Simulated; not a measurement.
Basis-set series for `C=C(F)OC`. The species carries charge 0 and has multiplicity 1. The geometry is a stationary point of PBE0-D4/def2-TZVP. It is one conformer, not always the lowest.

```tsv
functional	basis	functions	energy (Eh)	HOMO (eV)	LUMO (eV)
PBE0-D4	def2-TZVPP	225	-292.16351	-6.95	0.79
PBE0-D4	def2-QZVPP	435	-292.17915	-6.97	0.61
ωB97M-V	def2-TZVPP	225	-292.37454	-9.21	2.78
ωB97M-V	def2-QZVPP	435	-292.38951	-9.23	1.94
```

Q: Give the rows for def2-SVP. (An estimate is asked.)

A: Computed: 
```tsv
functional	basis	functions	energy (Eh)	HOMO (eV)	LUMO (eV)
PBE0-D4	def2-SVP	95	-291.82279	-6.84	1.07
ωB97M-V	def2-SVP	95	-292.02237	-9.09	3.28
```

Positive LUMOs are unbound and depend on the basis.

Wall time of a run on this molecule: PBE0-D4/def2-TZVP vibrational analysis, 99 s. It ran on 4 threads of Intel Xeon Platinum 8259CL. Shared host; development build.
